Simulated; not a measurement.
**BNH (doublet): trial inputs and their diagnosis at scale of all distances = 1.104**

2 inputs are run for BNH (doublet) as typed; the log has to tell whether the result can be used and what must change.

Computed with an electronic-structure code, Gaussian basis. Level: the settings change from run to run.

17 further runs of the same task are left out: 2 for a known fault of the program, 13 that didn't finish, 2 set aside as unsound or not needed. Runs told in other sessions of the task aren't counted.

### Step 1. The geometry

The geometry derives from a PBE0/def2-TZVP stationary point (not a proven minimum). All distances are scaled together.

3 atoms, charge 0, spin multiplicity 2.

Atoms are counted from 1 here; the program's logs count them from 0.

Bond lengths: B1–N2 1.441 Å, B1–H3 1.296 Å. Angles: N2–B1–H3 180.0°.

### Step 2. Attempt 1

Input file in.yaml:

```yaml
crystal:
  periodic: [false, false, false]
  atoms:
    - {symbol: B, position_ang: [0.000000, 0.000000, 0.048491]}
    - {symbol: N, position_ang: [0.000000, 0.000000, -1.392959]}
    - {symbol: H, position_ang: [0.000000, 0.000000, 1.344468]}
basis:
  gaussian: {orbitals: 6-31G}
magnetization: {spin_polarized: false, initial_magnetization: 2}
correlation: {method: ccsdt_q, electrons: valence, diis_vectors: 1}
```

Started as:

```bash
$ dft run in.yaml --threads 1 --pin off --events-out ev --progress --plain --max-ram 2393MiB
```

What it wrote:

```text
Error: a molecule whose nuclei and cores have a total charge of 13 cannot have a net charge of 0 together with 2 unpaired electrons
```

It took 0.03 s on 1 thread of Arm Neoverse V1, shared host.

Diagnosis: The run was refused. The number of unpaired electrons doesn't fit the electron count. Fix: make charge and initial_magnetization agree.

### Step 3. Attempt 2

Input file in.yaml:

```yaml
crystal:
  periodic: [false, false, false]
  atoms:
    - {symbol: B, position_ang: [0.000000, 0.000000, 0.048491]}
    - {symbol: N, position_ang: [0.000000, 0.000000, -1.392959]}
    - {symbol: H, position_ang: [0.000000, 0.000000, 1.344468]}
basis:
  gaussian: {orbitals: 6-31G}
correlation: {active_space: {window: {electrons: 3, orbitals: 3}}}
magnetization: {spin_polarized: true, initial_magnetization: 1}
```

The command is unchanged.

What it wrote:

```text
Error: invalid value for `correlation.active_space`: it starts from restricted Hartree–Fock orbitals; set hamiltonian.xc: hf without magnetization.spin_polarized
```

Wall time 0.03 s (1 thread of Arm Neoverse V1, shared host).

Diagnosis: The run was refused. An active space is asked on unrestricted orbitals. Cure: drop spin_polarized: true.

### Step 4. Summary

| attempt | level | ended | cause | time |
| --- | --- | --- | --- | --- |
| 1 | CCSDT(Q) on ROHF/6-31G | refused | the number of unpaired electrons doesn't fit the electron count | 0.03 s |
| 2 | CASSCF(3,3)/6-31G | refused | an active space is asked on unrestricted orbitals | 0.03 s |

2 refused.
